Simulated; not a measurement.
A structure relaxed at PBE0-D4/def2-TZVP, charge 0, multiplicity 1:

```tsv
atom	x (Å)	y (Å)	z (Å)
C1	0.694	0.620	-1.553
O2	1.031	0.819	-0.201
C3	0.704	-0.249	0.648
C4	-0.720	-0.236	1.149
O5	-1.597	-0.622	0.108
H6	1.107	1.462	-2.109
H7	1.139	-0.309	-1.937
H8	-0.388	0.574	-1.706
H9	0.908	-1.213	0.158
H10	1.366	-0.166	1.516
H11	-0.790	-0.932	1.999
H12	-0.954	0.773	1.513
H13	-2.501	-0.521	0.414
```

Question: Give its formula and SMILES.

Answer: C3H8O2, `COCCO`.

Question: Point group (tolerance 0.08 Å, 0.16 Å for H)?

Answer: C1.

Question: Summarise the bond lengths by kind.

Answer: 3 × C–O 1.403 to 1.414 Å; 7 × C–H 1.091 to 1.100 Å; 1 × C–C 1.510 Å; 1 × H–O 0.959 Å.

All numbers were calculated with an electronic-structure code.

Wall-clock time of a run on this molecule (13 atoms): PBE0-D4/def2-TZVP relaxation, 26 s. It ran on 4 threads of Intel Xeon Platinum 8375C. The host was shared with other jobs. The program was a development build.
